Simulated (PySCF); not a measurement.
C2H6, charge -1, doublet, at the geometry of the source list (a state made from the parent by changing its charge; the spin is typed, not shown lowest) (in this run its highest filled SCF level lies above zero, so its values depend strongly on the basis, on diffuse functions most of all). Base run: PBE/def2-SV(P) in PySCF.

Input for PySCF:
```python
from pyscf import gto, scf, dft

mol = gto.Mole()
mol.atom = '''
    C    -0.75270000    0.10480000   -0.01340000
    C     0.75270000   -0.10480000    0.01340000
    H    -1.21990000   -0.55900000   -0.73750000
    H    -0.99280000    1.13000000   -0.28650000
    H    -1.18600000   -0.09780000    0.96360000
    H     0.99280000   -1.13000000    0.28650000
    H     1.21990000    0.55900000    0.73750000
    H     1.18600000    0.09780000   -0.96360000
'''
mol.basis = 'def2-sv(p)'
mol.charge = -1
mol.spin = 1
mol.verbose = 4
mol.build()

mf = dft.UKS(mol)
mf.xc = 'pbe'
mf.kernel()
mf.analyze()
```

Each row names what was changed in the base input (with any setting that the change needs).

| change | ΔE vs base (µEh) | fitting functions |
|---|---|---|
| base | 0.0 | - |
| auxbasis = default (with mf = mf.density_fit()) | -462 | 164 |
| auxbasis = even-tempered beta=1.6 | -104 | 416 |
| auxbasis = cc-pvtz-ri | -324 | 342 |
| auxbasis = cc-pvtz-jkfit | -275 | 338 |
| auxbasis = even-tempered beta=3.0 | -1526 | 186 |
| auxbasis = cc-pvdz-jkfit | -450 | 278 |
| auxbasis = def2-tzvp-ri | -605 | 242 |
| auxbasis = def2-universal-jkfit | -47.4 | 258 |
| auxbasis = cc-pvqz-jkfit | -97.9 | 518 |

A fitting set is made for a task (jfit for Coulomb, jkfit for Coulomb and exchange, ri for correlation) and for a family of orbital bases.

Open shells are given as the SCF converged; they aren't shown to be the lowest states, and a large step between rows can be another state.
